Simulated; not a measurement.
Input file:

```yaml
crystal:
  periodic: [false, false, false]
  atoms:
    - {symbol: P, position_ang: [0.000000, 0.000000, 1.637183]}
    - {symbol: Ga, position_ang: [0.000000, 0.000000, -0.685019]}
    - {symbol: H, position_ang: [0.000000, -1.364953, -1.462469]}
    - {symbol: H, position_ang: [0.000000, 1.364953, -1.462469]}
basis:
  gaussian: {orbitals: STO-3G}
magnetization: {spin_polarized: false, initial_magnetization: 4}
correlation: {method: fic_nevpt4_sd, electrons: outside_noble_gas, active_space: {window: {electrons: 8, orbitals: 6}}}
```

```sh
$ dft run in.yaml --threads 1 --pin off --events-out ev --progress --plain --max-ram 2393MiB
```

Log:

```
296 factors; integrals over basis functions are off by at most 4.8e-5 eV
mean field evaluation 1: about -60919.7386 eV, gradient 3.6e1 eV
mean field evaluation 2: about -60919.7513 eV, gradient 3.6e1 eV
mean field evaluation 4: about -60925.0046 eV, gradient 1.8e1 eV
mean field evaluation 8: about -60925.7560 eV, gradient 7.5e0 eV
mean field evaluation 16: about -60926.8586 eV, gradient 4.1e-2 eV
mean field evaluation 32: about -60926.9638 eV, gradient 2.3e-5 eV
mean field evaluation 64: about -60926.9506 eV, gradient 1.1e-1 eV
mean field evaluation 96: about -60926.9624 eV, gradient 5.5e-1 eV
mean field evaluation 128: about -60926.9493 eV, gradient 4.3e-3 eV
mean field evaluation 160: about -60926.9283 eV, gradient 1.6e-6 eV
mean field evaluation 192: about -60926.9638 eV, gradient 1.7e-6 eV
mean field -60926.96381488 eV, -2239.0246224175 hartree, gradient 1.7e-6 eV, S^2 6.000000; 16 other end points of the search recorded, 0 dependent functions left out
reference -60926.96381488 eV, -2239.0246224175 hartree; 26, 22 occupied and 3, 7 virtual orbitals, 296 factors
state -60926.97215251 eV, -2239.0249288198 hartree
state -60926.97215251 eV, -2239.0249288198 hartree; corrected -60928.42157997 eV, -2239.0781942966 hartree
state -60926.97125468 eV, -2239.0248958251 hartree
state -60926.97125468 eV, -2239.0248958251 hartree; corrected -60928.33994400 eV, -2239.0751942300 hartree
state -60926.97215251 eV, -2239.0249288198 hartree; corrected -60928.42157997 eV, -2239.0781942966 hartree
the orbitals are reached from a further start. From the first start the search ends at -60926.97125468 eV, -2239.0248958251 hartree
Total energy: -60928.42157997 eV, -2239.0781942966 hartree
```

Natural occupations: 1.9995 1.9995 1.0005 1.0005 1.0000 1.0000.

Ran on 1 thread of AMD EPYC, shared host: 20 s wall, 0.19 GiB peak host memory.
